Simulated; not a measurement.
The same path of CH₆Si (8 atoms, charge 0, multiplicity 1) was run twice with different band settings. Lost on the way: Si1–C2, Si1–H6. Made: C2–H6.

Method: RKS PBE-D4/def2-SVP.

Relaxed end points:

```xyz
8
Properties=species:S:1:pos:R:3
Si 0.380 0.011 0.046
C 0.873 -0.013 1.871
H -0.019 -0.127 2.519
H 1.562 -0.855 2.081
H 1.385 0.930 2.152
H 1.594 0.165 -0.833
H -0.555 1.157 -0.240
H -0.316 -1.269 -0.336
```

```xyz
8
Properties=species:S:1:pos:R:3
Si 0.183 0.020 -0.870
C 1.201 0.017 1.751
H 0.128 -0.156 1.935
H 1.802 -0.820 2.150
H 1.518 0.986 2.176
H 1.463 0.065 0.643
H -0.764 1.053 -0.221
H -0.630 -1.165 -0.302
```

Common settings: movable images 5; climbing image yes; spring 5.0 eV/Å²; optimiser quadratic models (default); force threshold 0.05 eV/Å; iteration limit 60; end points relaxed.

| run | start path |
| --- | --- |
| 1 | through a guess of the saddle point |
| 2 | straight line |

(1) What does each run give, and how far can it be trusted?

## Answers

(1) Run 1: converged after 6 iterations, highest image 2.791 eV above the first end. Neighbouring images differ by up to 1.4 eV, so the band resolves the path poorly. A vibrational analysis at the climbing image gives one clearly imaginary mode, 1111i cm⁻¹: a first-order saddle point.
Run 2: converged after 8 iterations, highest image 2.787 eV above the first end. Neighbouring images differ by up to 1.3 eV, so the band resolves the path poorly. The order of the stationary point at the top wasn't checked.
The orbitals stay closed-shell, which can raise the energy where a bond breaks towards radicals; this wasn't checked here.

Wall-clock times: PBE-D4/def2-SVP relaxation (2 runs, 8 atoms), 7.2 to 21 s each; PBE-D4/def2-SVP vibrational analysis, 38 s; PBE-D4/def2-SVP path search (2 runs, 8 atoms), 43 to 55 s each. They ran on one thread of Arm Neoverse V1. Launch command: `dft run input.yaml --threads 1 --pin off --max-ram 2048MiB --backend cpu --events-out ev --progress --plain --runs-dir out`. Each time covers all that its run computed. The hosts were shared, and the program was a development build.
